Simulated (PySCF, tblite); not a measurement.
# CH₄S: protonation, part 2 of 2

tblite 0.8.0 and PySCF 2.14.0. Atoms count from 0.

## 14. Single point (CH₅S+): wavefunction

Geometry: PBE0-D3(BJ)/def2-SVP.

What the job is given:

```
{"job": {"kind": "sp", "xc": "CCSD(T)", "basis": "ma-def2-TZVP", "grid": 2}, "charge": 1, "multiplicity": 1}
C     -0.481329     0.072395    -0.047335
S      1.118077     0.697267    -0.632221
H     -0.456120    -0.138103     1.028528
H     -1.219059     0.848826    -0.294223
H     -0.686289    -0.833147    -0.635571
H      1.962719    -0.214623    -0.079980
H      1.371122     1.654918     0.299797
```

Method: wavefunction single point, frozen core, gas phase.

Log:

```text
final grid: 49816 points
cycle   1  E = -437.9955969777  dE =  3.904e-01  |g| = 3.994e-01  |ddm| = 1.582e+00
cycle   2  E = -438.0530410904  dE = -5.744e-02  |g| = 1.497e-01  |ddm| = 4.319e-01
cycle   3  E = -438.0586294046  dE = -5.588e-03  |g| = 3.612e-02  |ddm| = 1.209e-01
cycle   4  E = -438.0593134327  dE = -6.840e-04  |g| = 1.036e-02  |ddm| = 4.046e-02
cycle   5  E = -438.0593624066  dE = -4.897e-05  |g| = 3.068e-03  |ddm| = 1.163e-02
cycle   6  E = -438.0593680225  dE = -5.616e-06  |g| = 7.805e-04  |ddm| = 5.156e-03
cycle   7  E = -438.0593683850  dE = -3.624e-07  |g| = 1.643e-04  |ddm| = 1.754e-03
cycle   8  E = -438.0593684047  dE = -1.971e-08  |g| = 3.827e-05  |ddm| = 3.953e-04
cycle   9  E = -438.0593684056  dE = -9.342e-10  |g| = 1.011e-05  |ddm| = 6.159e-05
converged SCF energy = -438.0593684056
E(HF, exact integrals) = -438.0594005875
E(MP2) = -438.4011757730
E(CCSD) = -438.4411740746
E(CCSD(T)) = -438.4551338753
T1 diagnostic = 0.0102
```

Wall time 22 s (1 thread of Arm Neoverse V2, shared host); peak memory 0.79 GiB.

## 15. Protonation: CCSD(T)/ma-def2-TZVP

This step combines the energies above: geometries from PBE0-D3(BJ)/def2-SVP, zero-point and thermal terms from PBE0-D3(BJ)/def2-SVP.

What the job is given:

```
{"job": {"kind": "pa", "geom": {"xc": "PBE0", "basis": "def2-SVP", "d3": "d3bj", "grid": 1}, "hess": 1, "level": {"xc": "CCSD(T)", "basis": "ma-def2-TZVP"}}, "charge": 0, "multiplicity": 1}
C     -0.488693    -0.006376     0.000455
S      1.140439     0.778552    -0.115802
H     -0.631309    -0.514138     0.964562
H     -1.226237     0.804505    -0.074385
H     -0.665502    -0.711172    -0.823979
H      1.874429    -0.347816     0.005610
```

Output (the driver's rows laid out field by field):

```text
protonation site by site, CCSD(T)/ma-def2-TZVP // PBE0-D3(BJ)/def2-SVP

row 1
  formula                 CH5S
  charge                  1
  multiplicity            1
  smiles                  C[SH2+]
  kept                    yes
  pieces                  1
  point_group             Cs
  atom                    1
  element                 S
  electronic              798.12
  enthalpy                776.46
  free_energy             745.05
  share_gas               1.0
```

It took 40 s on 1 thread of Arm Neoverse V2, shared host; peak memory 0.79 GiB.

Energy given off on adding a proton (kJ/mol, gas phase, 298 K for the thermal columns):

```
site  product  electronic  enthalpy  free energy
  S1  C[SH2+]       798.1     776.5        745.0
```

## 16. Single point (CH₄S): wavefunction

Geometry: PBE0-D3(BJ)/def2-SVP.

What the job is given:

```
{"job": {"kind": "sp", "xc": "MP2", "basis": "ma-def2-TZVP", "grid": 2}, "charge": 0, "multiplicity": 1}
C     -0.488693    -0.006376     0.000455
S      1.140439     0.778552    -0.115802
H     -0.631309    -0.514138     0.964562
H     -1.226237     0.804505    -0.074385
H     -0.665502    -0.711172    -0.823979
H      1.874429    -0.347816     0.005610
```

Level: wavefunction single point, frozen core, gas phase.

Log:

```text
final grid: 44448 points
cycle   1  E = -437.7195265742  dE = -6.851e-03  |g| = 2.781e-01  |ddm| = 1.506e+00
cycle   2  E = -437.7457189388  dE = -2.619e-02  |g| = 1.245e-01  |ddm| = 2.972e-01
cycle   3  E = -437.7497973369  dE = -4.078e-03  |g| = 3.290e-02  |ddm| = 9.071e-02
cycle   4  E = -437.7503804291  dE = -5.831e-04  |g| = 8.191e-03  |ddm| = 4.271e-02
cycle   5  E = -437.7504215195  dE = -4.109e-05  |g| = 2.541e-03  |ddm| = 1.223e-02
cycle   6  E = -437.7504264518  dE = -4.932e-06  |g| = 7.175e-04  |ddm| = 4.733e-03
cycle   7  E = -437.7504268128  dE = -3.609e-07  |g| = 1.859e-04  |ddm| = 1.268e-03
cycle   8  E = -437.7504268380  dE = -2.527e-08  |g| = 4.298e-05  |ddm| = 3.627e-04
cycle   9  E = -437.7504268395  dE = -1.430e-09  |g| = 1.164e-05  |ddm| = 8.785e-05
converged SCF energy = -437.7504268395
E(HF, exact integrals) = -437.7504626559
E(MP2) = -438.0999906592
```

Run time: 1.3 s. Hardware: 1 thread of Arm Neoverse V2, shared host.

## 17. Single point (CH₅S+): wavefunction

Geometry: PBE0-D3(BJ)/def2-SVP.

What the job is given:

```
{"job": {"kind": "sp", "xc": "MP2", "basis": "ma-def2-TZVP", "grid": 2}, "charge": 1, "multiplicity": 1}
C     -0.481329     0.072395    -0.047335
S      1.118077     0.697267    -0.632221
H     -0.456120    -0.138103     1.028528
H     -1.219059     0.848826    -0.294223
H     -0.686289    -0.833147    -0.635571
H      1.962719    -0.214623    -0.079980
H      1.371122     1.654918     0.299797
```

Method: wavefunction single point, frozen core, gas phase.

Log:

```text
final grid: 49816 points
cycle   1  E = -437.9955969777  dE =  3.904e-01  |g| = 3.994e-01  |ddm| = 1.582e+00
cycle   2  E = -438.0530410904  dE = -5.744e-02  |g| = 1.497e-01  |ddm| = 4.319e-01
cycle   3  E = -438.0586294046  dE = -5.588e-03  |g| = 3.612e-02  |ddm| = 1.209e-01
cycle   4  E = -438.0593134327  dE = -6.840e-04  |g| = 1.036e-02  |ddm| = 4.046e-02
cycle   5  E = -438.0593624066  dE = -4.897e-05  |g| = 3.068e-03  |ddm| = 1.163e-02
cycle   6  E = -438.0593680225  dE = -5.616e-06  |g| = 7.805e-04  |ddm| = 5.156e-03
cycle   7  E = -438.0593683850  dE = -3.624e-07  |g| = 1.643e-04  |ddm| = 1.754e-03
cycle   8  E = -438.0593684047  dE = -1.971e-08  |g| = 3.827e-05  |ddm| = 3.953e-04
cycle   9  E = -438.0593684056  dE = -9.342e-10  |g| = 1.011e-05  |ddm| = 6.159e-05
converged SCF energy = -438.0593684056
E(HF, exact integrals) = -438.0594005875
E(MP2) = -438.4011757601
```

Wall time 1.7 s (1 thread of Arm Neoverse V2, shared host).

## 18. Protonation: MP2/ma-def2-TZVP

This step combines the energies above: geometries from PBE0-D3(BJ)/def2-SVP, zero-point and thermal terms from PBE0-D3(BJ)/def2-SVP.

What the job is given:

```
{"job": {"kind": "pa", "geom": {"xc": "PBE0", "basis": "def2-SVP", "d3": "d3bj", "grid": 1}, "hess": 1, "level": {"xc": "MP2", "basis": "ma-def2-TZVP"}}, "charge": 0, "multiplicity": 1}
C     -0.488693    -0.006376     0.000455
S      1.140439     0.778552    -0.115802
H     -0.631309    -0.514138     0.964562
H     -1.226237     0.804505    -0.074385
H     -0.665502    -0.711172    -0.823979
H      1.874429    -0.347816     0.005610
```

Output (the driver's rows laid out field by field):

```text
protonation site by site, MP2/ma-def2-TZVP // PBE0-D3(BJ)/def2-SVP

row 1
  formula                 CH5S
  charge                  1
  multiplicity            1
  smiles                  C[SH2+]
  kept                    yes
  pieces                  1
  point_group             Cs
  atom                    1
  element                 S
  electronic              790.76
  enthalpy                769.1
  free_energy             737.69
  share_gas               1.0
```

It took 3.1 s on 1 thread of Arm Neoverse V2, shared host.

Energy given off on adding a proton (kJ/mol, gas phase, 298 K for the thermal columns):

```
site  product  electronic  enthalpy  free energy
  S1  C[SH2+]       790.8     769.1        737.7
```

## 19. Single point (CH4S): HF/ma-def2-TZVP

Geometry: PBE0-D3(BJ)/def2-SVP.

What the job is given:

```
{"job": {"kind": "sp", "xc": "HF", "basis": "ma-def2-TZVP", "grid": 2}, "charge": 0, "multiplicity": 1}
C     -0.488693    -0.006376     0.000455
S      1.140439     0.778552    -0.115802
H     -0.631309    -0.514138     0.964562
H     -1.226237     0.804505    -0.074385
H     -0.665502    -0.711172    -0.823979
H      1.874429    -0.347816     0.005610
```

Log:

```text
final grid: 44448 points
cycle   1  E = -437.7195265742  dE = -6.851e-03  |g| = 2.781e-01  |ddm| = 1.506e+00
cycle   2  E = -437.7457189388  dE = -2.619e-02  |g| = 1.245e-01  |ddm| = 2.972e-01
cycle   3  E = -437.7497973369  dE = -4.078e-03  |g| = 3.290e-02  |ddm| = 9.071e-02
cycle   4  E = -437.7503804291  dE = -5.831e-04  |g| = 8.191e-03  |ddm| = 4.271e-02
cycle   5  E = -437.7504215195  dE = -4.109e-05  |g| = 2.541e-03  |ddm| = 1.223e-02
cycle   6  E = -437.7504264518  dE = -4.932e-06  |g| = 7.175e-04  |ddm| = 4.733e-03
cycle   7  E = -437.7504268128  dE = -3.609e-07  |g| = 1.859e-04  |ddm| = 1.268e-03
cycle   8  E = -437.7504268380  dE = -2.527e-08  |g| = 4.298e-05  |ddm| = 3.627e-04
cycle   9  E = -437.7504268395  dE = -1.430e-09  |g| = 1.164e-05  |ddm| = 8.785e-05
converged SCF energy = -437.7504268395
```

It took 0.31 s on 1 thread of Arm Neoverse V2, shared host.

## 20. Single point (CH5S+): HF/ma-def2-TZVP

Geometry: PBE0-D3(BJ)/def2-SVP.

What the job is given:

```
{"job": {"kind": "sp", "xc": "HF", "basis": "ma-def2-TZVP", "grid": 2}, "charge": 1, "multiplicity": 1}
C     -0.481329     0.072395    -0.047335
S      1.118077     0.697267    -0.632221
H     -0.456120    -0.138103     1.028528
H     -1.219059     0.848826    -0.294223
H     -0.686289    -0.833147    -0.635571
H      1.962719    -0.214623    -0.079980
H      1.371122     1.654918     0.299797
```

Log:

```text
final grid: 49816 points
cycle   1  E = -437.9955969777  dE =  3.904e-01  |g| = 3.994e-01  |ddm| = 1.582e+00
cycle   2  E = -438.0530410904  dE = -5.744e-02  |g| = 1.497e-01  |ddm| = 4.319e-01
cycle   3  E = -438.0586294046  dE = -5.588e-03  |g| = 3.612e-02  |ddm| = 1.209e-01
cycle   4  E = -438.0593134327  dE = -6.840e-04  |g| = 1.036e-02  |ddm| = 4.046e-02
cycle   5  E = -438.0593624066  dE = -4.897e-05  |g| = 3.068e-03  |ddm| = 1.163e-02
cycle   6  E = -438.0593680225  dE = -5.616e-06  |g| = 7.805e-04  |ddm| = 5.156e-03
cycle   7  E = -438.0593683850  dE = -3.624e-07  |g| = 1.643e-04  |ddm| = 1.754e-03
cycle   8  E = -438.0593684047  dE = -1.971e-08  |g| = 3.827e-05  |ddm| = 3.953e-04
cycle   9  E = -438.0593684056  dE = -9.342e-10  |g| = 1.011e-05  |ddm| = 6.159e-05
converged SCF energy = -438.0593684056
```

Wall time 0.36 s (1 thread of Arm Neoverse V2, shared host).

## 21. Protonation: HF/ma-def2-TZVP

This step combines the energies above: geometries from PBE0-D3(BJ)/def2-SVP, zero-point and thermal terms from PBE0-D3(BJ)/def2-SVP.

What the job is given:

```
{"job": {"kind": "pa", "geom": {"xc": "PBE0", "basis": "def2-SVP", "d3": "d3bj", "grid": 1}, "hess": 1, "level": {"xc": "HF", "basis": "ma-def2-TZVP"}}, "charge": 0, "multiplicity": 1}
C     -0.488693    -0.006376     0.000455
S      1.140439     0.778552    -0.115802
H     -0.631309    -0.514138     0.964562
H     -1.226237     0.804505    -0.074385
H     -0.665502    -0.711172    -0.823979
H      1.874429    -0.347816     0.005610
```

Output (the driver's rows laid out field by field):

```text
protonation site by site, HF/ma-def2-TZVP // PBE0-D3(BJ)/def2-SVP

row 1
  formula                 CH5S
  charge                  1
  multiplicity            1
  smiles                  C[SH2+]
  kept                    yes
  pieces                  1
  point_group             Cs
  atom                    1
  element                 S
  electronic              811.13
  enthalpy                789.47
  free_energy             758.06
  share_gas               1.0
```

It took 0.74 s on 1 thread of Arm Neoverse V2, shared host.

Energy given off on adding a proton (kJ/mol, gas phase, 298 K for the thermal columns):

```
site  product  electronic  enthalpy  free energy
  S1  C[SH2+]       811.1     789.5        758.1
```

## 22. Outcome

What follows sums up all 2 parts.

| quantity | value |
| --- | --- |
| strongest single infrared mode (GFN2-xTB) | 2437 cm⁻¹, 140 km/mol |
| zero-point energy (GFN2-xTB) | 27.9 kcal/mol |
| point group | Cs |
| rotational constants (main isotopes) | 101.91, 12.95, 12.41 GHz |
| proton affinity (−ΔH), S1 (M06-2X/def2-TZVP) | 769.5 kJ/mol |
| proton affinity (−ΔH), S1 (CCSD(T)/ma-def2-TZVP) | 776.5 kJ/mol |
| proton affinity (−ΔH), S1 (MP2/ma-def2-TZVP) | 769.1 kJ/mol |
| proton affinity (−ΔH), S1 (HF/ma-def2-TZVP) | 789.5 kJ/mol |

**Reading.** All 12 modes are real, so the xTB geometry is a minimum. The strongest single mode, at 2437 cm⁻¹, moves mainly H5. GFN2-xTB is a fitted tight-binding method: band positions and strengths are rough. Its intensities can rank the bands wrongly. Over 3 steps the energy fell by 0.022 eV; of the close pairs, S1–H5 changed most, 1.331 to 1.350 Å (PBE0/def2-SVP). The proton affinity (−ΔH) at S1 is 769.5 kJ/mol at M06-2X/def2-TZVP; zero-point and thermal terms move it by -21.6 kJ/mol from the electronic value.
